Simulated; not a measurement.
A nudged elastic band was laid between two geometries of AlFH2 + H4Si (9 atoms, charge 0, multiplicity 1).

These are results of an electronic-structure code, RKS PBE0-D4/def2-SVP, not measurements.

```yaml
movable_images: 5
climbing_image: yes
spring: 5.0 eV/Å²
optimiser: quadratic models (default)
start_path: through a guess of the saddle point
force_threshold: 0.05 eV/Å
iteration_limit: 60
end_points: relaxed
```

Image 0:

```xyz
9
Properties=species:S:1:pos:R:3
Al -0.067 0.183 0.149
F 0.347 1.271 1.353
H 1.128 -0.462 -0.675
H -1.590 0.123 -0.280
Si 0.165 -2.765 1.113
H -0.331 -3.001 -0.270
H 1.641 -2.909 1.217
H -0.552 -3.617 2.101
H -0.189 -1.340 1.493
```

Image 6:

```xyz
9
Properties=species:S:1:pos:R:3
Al 0.073 -0.303 -0.178
F -0.255 0.047 1.811
H 1.445 0.458 -0.428
H -1.296 0.170 -0.830
Si 0.203 -2.645 0.625
H -0.881 -3.625 0.300
H 1.510 -3.374 0.645
H -0.043 -2.378 2.133
H -0.203 -0.866 2.122
```

**Question.** Which bonds break or form, and what moves?

**Answer.** Bonds broken: Si5–H9. Bonds formed: Al1–Si5, F2–H9. AlFH2 + H4Si becomes AlFH6Si.

**Question.** Give the energies along the band, and the barrier.

**Answer.** The forces met the threshold. The highest image is number 4 of 0 to 6, 160.9 kJ/mol above the first end and 32.9 kJ/mol above the last; the last end lies 128.0 kJ/mol above the first. A vibrational analysis at the climbing image gives one clearly imaginary mode, 597i cm⁻¹: a first-order saddle point. The orbitals stay closed-shell, which can raise the energy where a bond breaks towards radicals; this wasn't checked here.

```tsv
image	path coordinate (Å)	energy (kJ/mol)	Si5–H9 (Å)	Al1–Si5 (Å)	F2–H9 (Å)
0	0.00	0.0	1.52	3.11	2.67
1	0.57	0.4	1.51	3.13	2.63
2	1.14	5.5	1.51	3.07	2.26
3	1.71	65.6	1.61	2.79	1.67
4	2.28	160.9	2.04	2.58	1.08
5	3.60	136.5	2.69	2.47	0.94
6	4.93	128.0	2.36	2.48	0.97
```

**Question.** What is the geometry of the highest image?

**Answer.** 
```xyz
9
Properties=species:S:1:pos:R:3
Al -0.125 -0.254 -0.023
F 0.296 0.376 1.745
H 1.097 0.049 -0.980
H -1.656 0.017 -0.312
Si 0.157 -2.594 1.024
H -0.170 -3.112 -0.354
H 1.506 -3.133 1.377
H -0.868 -3.165 1.952
H 0.317 -0.701 1.771
```

**Question.** What are the harmonic wavenumbers there?

**Answer.** 597i, 106, 217, 276, 322, 419, 454, 506, 574, 737, 776, 800, 926, 932, 937, 1924, 1960, 1978, 2160, 2221, 2231 cm⁻¹.

Run time: 3.1 min on 1 thread of Intel(R) Xeon(R) Platinum 8488C (Sapphire Rapids) (shared host), peak memory 0.18 GiB.
